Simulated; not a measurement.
# A relaxation, step by step

CH4FNO2, singlet, PBE0-D4/def2-TZVP. Settings:

```yaml
hamiltonian: {xc: pbe0, dispersion: d4}
relax: {f_tol: 0.005, max_steps: 200}
```

Start, a step off a saddle point along its unstable mode:

```xyz
9
angstrom
H -0.2199 0.1272 -1.5089
O -0.2912 -0.5502 -1.0099
C 0.0072 -0.1317 0.2248
N -0.0539 -1.0801 1.1587
O 0.3079 1.0243 0.4592
H 0.2333 1.6097 -0.7988
F 0.1550 1.8279 -1.5743
H 0.1645 -0.7996 2.0980
H -0.3030 -2.0276 0.9510
```

```csv
step,energy less the last (meV),largest force component (eV/Å)
1,1720.1,13.314
2,79.8,1.734
3,6.8,0.344
4,1.1,0.161
5,0.3,0.063
6,0.0,0.020
7 (rejected trial),0.0,0.015
8,0.0,0.007
9,0.0,0.002
```

Step 3, positions (Å) and forces (eV/Å):

```tsv
atom	x	y	z	Fx	Fy	Fz
H1	-0.227	0.137	-1.569	0.014	0.198	-0.188
O2	-0.297	-0.616	-0.956	0.026	-0.134	0.344
C3	0.005	-0.167	0.261	-0.061	-0.046	-0.309
N4	-0.056	-1.118	1.198	0.042	0.089	0.132
O5	0.309	0.999	0.499	-0.005	-0.120	0.132
H6	0.265	1.751	-0.803	0.057	0.063	0.259
F7	0.150	1.932	-1.746	-0.057	-0.008	-0.332
H8	0.159	-0.857	2.142	-0.011	-0.058	0.013
H9	-0.307	-2.062	0.973	-0.005	0.016	-0.052
```

Step 4, positions (Å) and forces (eV/Å):

```
atom       x       y       z      Fx      Fy      Fz
  H1  -0.227   0.140  -1.571   0.008   0.034   0.003
  O2  -0.296  -0.614  -0.951   0.014   0.014   0.066
  C3   0.006  -0.165   0.263  -0.033  -0.028  -0.161
  N4  -0.056  -1.118   1.200   0.022   0.036   0.085
  O5   0.310   0.999   0.506   0.008  -0.003   0.054
  H6   0.269   1.767  -0.801  -0.012   0.004  -0.079
  F7   0.145   1.917  -1.758   0.001  -0.035   0.057
  H8   0.158  -0.866   2.147  -0.007  -0.031   0.001
  H9  -0.308  -2.060   0.966  -0.003   0.008  -0.027
```

Step 6, positions (Å) and forces (eV/Å):

```csv
atom,x,y,z,Fx,Fy,Fz
H1,-0.224,0.151,-1.567,0.002,0.002,0.008
O2,-0.294,-0.606,-0.949,-0.002,-0.001,-0.010
C3,0.007,-0.162,0.264,0.006,0.014,0.020
N4,-0.055,-1.117,1.201,-0.001,0.002,-0.007
O5,0.312,1.003,0.513,-0.005,-0.012,-0.013
H6,0.267,1.763,-0.806,-0.002,-0.002,-0.007
F7,0.140,1.897,-1.763,0.001,-0.003,0.009
H8,0.156,-0.874,2.150,0.000,0.001,-0.001
H9,-0.308,-2.056,0.957,0.000,0.000,-0.001
```

Last step (9):

H1  (-0.224, 0.152, -1.566)
O2  (-0.294, -0.606, -0.949)
C3  (0.007, -0.161, 0.265)
N4  (-0.055, -1.117, 1.200)
O5  (0.312, 1.003, 0.512)
H6  (0.267, 1.762, -0.806)
F7  (0.139, 1.896, -1.763)
H8  (0.156, -0.874, 2.150)
H9  (-0.308, -2.055, 0.956)
(Å)

The run took about 22 s on 4 CPU threads of an Arm Neoverse V1 (shared host).
